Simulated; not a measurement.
**Telling isomers of C3H2S apart by their spectra**

These gas-phase data were calculated for one isomer of C3H2S at B3LYP-D3(BJ)/6-311G** (harmonic, unscaled wavenumbers; equilibrium rotational constants with average atomic masses):

* rotational constants: 32.24, 4.047, 3.596 GHz
* all wavenumbers above 1500 cm⁻¹: 3259, 3221, 1656

Candidates:

(1) `C=C=C=S`, a singlet
(2) `C#CC=S`, a singlet
(3) `S=C1C=C1`, a singlet

Q: Which candidate do the data belong to?

A: Candidate (3). No mode falls between 3300 and 3560 cm⁻¹, where the ≡C–H stretch of (2) would stand. No mode falls between 1950 and 2350 cm⁻¹, where the C=C=X stretch of (1) would stand.

The same quantities for all candidates:

```tsv
	rotational constants (GHz)	wavenumbers above 1500 cm⁻¹	E above the lowest, B3LYP-D3(BJ)/6-311G** (kcal/mol)
(1)	292.7, 2.534, 2.512	3155, 3084, 2126, 1532	0.0
(2)	43.27, 3.086, 2.88	3472, 3086, 2183	5.7
(3)	32.24, 4.047, 3.596	3259, 3221, 1656	10.5
```

Harmonic stretches to hydrogen usually lie a few per cent above observed fundamentals. Programs: an electronic-structure code.

Run times: 6 timed runs behind this (inputs of 6 atoms) took 4.5 to 29 s of wall time each (median 8.7 s), on 2 threads of Arm Neoverse V1. Launch command: `dft run input.yaml --threads 2 --pin off --max-ram 4350MiB --events-out events.jsonl --progress --plain --runs-dir runs`. The hosts were shared, and the program was a development build.
